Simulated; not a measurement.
Highest harmonic wavenumber: HF/STO-3G against CCSD(T) for 6 species with O–H bonds (cm⁻¹; each level at its own relaxed geometries; where no basis is named, def2-TZVP; correlated levels with the program's default frozen cores; DFT functionals carry a dispersion term only where D3 is named; B3LYP without a tag has the VWN-RPA local term).

| species | quantity | HF/STO-3G |
|---|---|---|
| hydronium, singlet | highest mode | 4308 |
| Li(OH), singlet | highest mode | 4448 |
| water, singlet | highest mode | 4391 |
| [GeHO]+, singlet | highest mode | 4416 |
| [HOSi]+, singlet | highest mode | 4409 |
| hydrogen peroxide, singlet | highest mode | 4147 |

### Question
In which direction, and by how much, should these HF/STO-3G values differ from CCSD(T)?

### Answer
Over these rows HF/STO-3G lies above CCSD(T) in 6 and below it in 0. Mean signed difference +524.1 cm⁻¹ (median +535.5), mean absolute 524.1 cm⁻¹. Range: +386 (hydrogen peroxide, singlet) to +627 (hydronium, singlet); nearest: hydrogen peroxide, singlet.

| species | quantity | HF/STO-3G | B3LYP/6-31G* | MP2 | CCSD(T) | HF/STO-3G − CCSD(T) |
|---|---|---|---|---|---|---|
| hydrogen peroxide, singlet | highest mode | 4147 | 3709 | 3776 | 3761 | +386 |
| Li(OH), singlet | highest mode | 4448 | 3924 | 4002 | 3997 | +451 |
| water, singlet | highest mode | 4391 | 3849 | 3946 | 3912 | +479 |
| [HOSi]+, singlet | highest mode | 4409 | 3771 | 3790 | 3816 | +592 |
| [GeHO]+, singlet | highest mode | 4416 | 3745 | 3774 | 3806 | +609 |
| hydronium, singlet | highest mode | 4308 | 3610 | 3684 | 3681 | +627 |

Modes are matched by rank, not by symmetry. CCSD(T) is a level with limits of its own, so these are differences from it and not errors. Atoms up to krypton are treated without relativity. How the rows were picked: each rests on the lowest structure that CCSD(T) found for a species, here main-group singlets alone with hydrogen on one element at most, and only if it has the bonds drawn (isomer and cluster sets apart). 9 such values of this class stand on points that pass the checks (modes over 15 cm⁻¹, clear bonding, no singlet with degenerate open orbitals and, where defined, T1 under 0.022 for singlets or 0.03 for open shells and <S²> within 0.1 of the pure value); d metals and atoms beyond krypton are not taken. For 6 of them HF/STO-3G reaches like points (same bonds, angles within 12°, torsions within 30°, angle sums at three-coordinate atoms within 8°) that pass too; the other 3 are left out, so the spread may be understated. All of them are shown. Differences are taken before rounding.
